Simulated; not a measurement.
Molecular dynamics of BFH$_{3}$N

The input (input.yaml):

```yaml
crystal:
  periodic: [false, false, false]
  atoms:
    - { symbol: B, position_ang: [-0.008522, -0.005442, 0.077781] }
    - { symbol: "N", position_ang: [0.001456, 0.000333, 1.472007] }
    - { symbol: H, position_ang: [-0.840428, -0.102177, 2.023698] }
    - { symbol: H, position_ang: [0.850107, 0.106606, 2.01752] }
    - { symbol: F, position_ang: [1.144821, 0.134788, -0.590348] }
    - { symbol: H, position_ang: [-1.034833, -0.134108, -0.545658] }
basis:
  gaussian: { orbitals: def2-SVP }
hamiltonian:
  xc: b3lyp
  dispersion: d4
md:
  timestep: 0.5
  n_steps: 250
  ensemble: nve
  temperature: 300.0
  initial_velocities: maxwell_boltzmann
  seed: 7516
```

Launched with:

```bash
$ dft run input.yaml --threads 1 --pin off --max-ram 2048MiB --backend cpu --events-out ev --progress --plain --runs-dir out
```

It starts from a relaxed structure.

Output, in part (step lines, the closing report, with atoms numbered from 0):

```
md step     0: t =     0.00 fs  T =   300.0 K  F+E_penalty+E_count = -4931.28774939 eV  E_kin = 0.155112 eV  conserved = -4931.13263739 eV  (22 SCF iters)
[... lines left out ...]
Total energy: -4931.23520684 eV, -181.2195513400 hartree
Atom 0 at     0.008314    -0.009064     0.093280 Å, force    -0.557220     0.050264    -1.013671 eV/Å
Atom 1 at     0.000793    -0.002303     1.474117 Å, force     0.043226     0.067585     1.492641 eV/Å
Atom 2 at    -0.903855    -0.050212     1.958682 Å, force     0.640249    -0.024539    -0.145791 eV/Å
Atom 3 at     0.821032     0.096114     2.106600 Å, force    -0.829531    -0.081446    -0.792172 eV/Å
Atom 4 at     1.141575     0.136285    -0.602192 Å, force     0.120795    -0.060837     0.063259 eV/Å
Atom 5 at    -1.052488    -0.128328    -0.542022 Å, force     0.582481     0.048973     0.395734 eV/Å
Dipole moment:    -0.141814    -0.004660     0.536194 e Å
```

The steps, from the saved trajectory:

| time (fs) | T (K) | potential energy less start (eV) | conserved less start (meV/atom) |
| --- | --- | --- | --- |
| 0.0 | 300 | 0.000 | 0.00 |
| 4.0 | 175 | 0.066 | 0.24 |
| 8.0 | 103 | 0.104 | 0.33 |
| 12.0 | 62 | 0.126 | 0.45 |
| 16.0 | 55 | 0.130 | 0.50 |
| 20.0 | 138 | 0.086 | 0.33 |
| 24.0 | 221 | 0.041 | 0.04 |
| 28.0 | 208 | 0.048 | 0.06 |
| 32.0 | 215 | 0.045 | 0.18 |
| 36.0 | 152 | 0.078 | 0.29 |
| 40.0 | 72 | 0.121 | 0.46 |
| 44.0 | 78 | 0.118 | 0.48 |
| 48.0 | 80 | 0.116 | 0.38 |
| 52.0 | 232 | 0.035 | 0.05 |
| 56.0 | 245 | 0.028 | 0.05 |
| 60.0 | 180 | 0.063 | 0.17 |
| 64.0 | 163 | 0.072 | 0.19 |
| 68.0 | 61 | 0.126 | 0.45 |
| 72.0 | 85 | 0.114 | 0.52 |
| 76.0 | 125 | 0.093 | 0.37 |
| 80.0 | 179 | 0.063 | 0.12 |
| 84.0 | 235 | 0.034 | 0.08 |
| 88.0 | 211 | 0.047 | 0.12 |
| 92.0 | 172 | 0.067 | 0.18 |
| 96.0 | 88 | 0.112 | 0.41 |
| 100.0 | 29 | 0.144 | 0.55 |
| 104.0 | 88 | 0.112 | 0.42 |
| 108.0 | 213 | 0.046 | 0.12 |
| 112.0 | 218 | 0.043 | 0.12 |
| 116.0 | 237 | 0.033 | 0.09 |
| 120.0 | 190 | 0.057 | 0.11 |
| 124.0 | 78 | 0.118 | 0.42 |

The run went to its last step. The conserved energy stayed within 0.56 meV per atom of its start (net change 0.17 meV per atom), so the integration is sound. The temperature averaged 0.50 of the 300 K drawn at the start: a run that starts near a minimum puts about half its kinetic energy into the potential. A run of 0.12 ps of so small a system gives no equilibrium averages.

The same pairs are bonded in the first frame and the last. Pairs count as bonded within 1.25 times the sum of covalent radii (0.12 Å more for H–H).

Last frame:

```xyz
6
Properties=species:S:1:pos:R:3
B 0.008 -0.009 0.093
N 0.001 -0.002 1.474
H -0.904 -0.050 1.959
H 0.821 0.096 2.107
F 1.142 0.136 -0.602
H -1.052 -0.128 -0.542
```

Run time: 3.4 min on 1 thread of Intel(R) Xeon(R) 6975P-C (Granite Rapids) (shared host), peak memory 0.12 GiB.
